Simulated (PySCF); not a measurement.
Work out the structure from these simulated measurements.

Formula: C4H12N; charge +1.

| Quantity | Value |
| --- | --- |
| Rotational structure | rotational constants A, B, C: 4.789, 4.785, 4.784 GHz [GFN2-xTB] |
| NMR, other nuclei | isotropic shieldings of nuclei other than C and H, by class: 203 (1 N) ppm [GIAO PBE0/pcSseg-1] |
| 13C NMR | chemical shifts (computed TMS as zero) by class: 55.5 (4 C) ppm [GIAO PBE0/pcSseg-1] |
| UV, first state | lowest singlet excitation: 10.53 eV (118 nm, f = 0.000 summed over 3 states within 0.01 eV) [TDDFT B3LYP/def2-SVPD] |
| XPS | C1s 297.1 (×4), N1s 413.6 eV [ΔSCF SCAN, pcX-2 on the ionised atom, pcseg-1 elsewhere, spin-free X2C] |
| Polarisability | 52.2 au [B3LYP/def2-SVPD] |

Gas-phase values; electronic properties from PySCF, density fitting. Levels stand in brackets. Isolated species at its GFN2-xTB geometry, gas phase. Each NMR value is the plain mean over a class of atoms that symmetry, rotation or inversion makes alike.

Question: Propose a structure and show how it fits.

Answer: Numbering: `[CH3:1][N+:2]([CH3:3])([CH3:4])[CH3:5]`. 4 carbons fall into 1 class: N-methyl carbon [C1/C3/C4/C5] (55.5 ppm, 4 C). The other shieldings belong to: 203 ppm, ammonium nitrogen [N2]. The core levels belong to: C1s 297.1 eV, N-methyl carbon [C1/C3/C4/C5]; N1s 413.6 eV, ammonium nitrogen [N2]. The optimised geometry has point group Td and is a spherical top (the spread among constants that symmetry makes equal is optimisation noise). Structure: tetramethylammonium (`C[N+](C)(C)C`). Computed isomers that give other values at the same levels: `CCC[NH2+]C` (13C chemical shifts (computed TMS as zero) by class: 58.6 (1 C), 37.6 (1 C), 26.8 (1 C), 12.0 (1 C) ppm); `CC[NH2+]CC` (13C chemical shifts (computed TMS as zero) by class: 50.7 (2 C), 15.4 (2 C) ppm); `C[NH2+]C(C)C` (13C chemical shifts (computed TMS as zero) by class: 61.0 (1 C), 34.9 (1 C), 21.8 (2 C) ppm). The assignments are read from this structure; whether some other isomer fits the data as well wasn't checked.

Timing: 6 timed runs behind this (inputs of 17 atoms) needed 11 to 26 s of wall time each (median 15 s), on one thread of Arm Neoverse V2 (where recorded). Among them: PBE0/pcSseg-1 NMR shielding (4 runs), 11 to 15 s each; TDDFT B3LYP/def2-SVPD, 26 s. This isn't a like-for-like benchmark. Some hosts were shared, so the times are rough.
